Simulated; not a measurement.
A geometry optimisation was started from the structure below. OH2, start shape: bent 150.

```xyz
3

O      0.0000     0.0000    -0.1645
H      0.9206     0.0000     0.0822
H     -0.9206     0.0000     0.0822
```
Charge 0, spin multiplicity 1.

Question: What does the optimisation end at, by frozen-core CCSD(T)/def2-TZVP, restricted?

Answer: After 7 energy evaluations the energy has fallen by 0.92 eV and the intended bonds are there, in a shape that is bent, 105°. The end point (C2v): minimum.

Final geometry:
```xyz
3

O      0.0000     0.0000    -0.3928
H      0.7616     0.0000     0.1964
H     -0.7616     0.0000     0.1964
```

Bonds are judged by distance (1.2 times the sum of covalent radii, 1.32 for bridging hydrogen, 1.5 where pieces are held stiffly; atoms across a flat four-ring of two O, N, S or halogen bridges, and doubly bridged s-block atoms, are not joined).
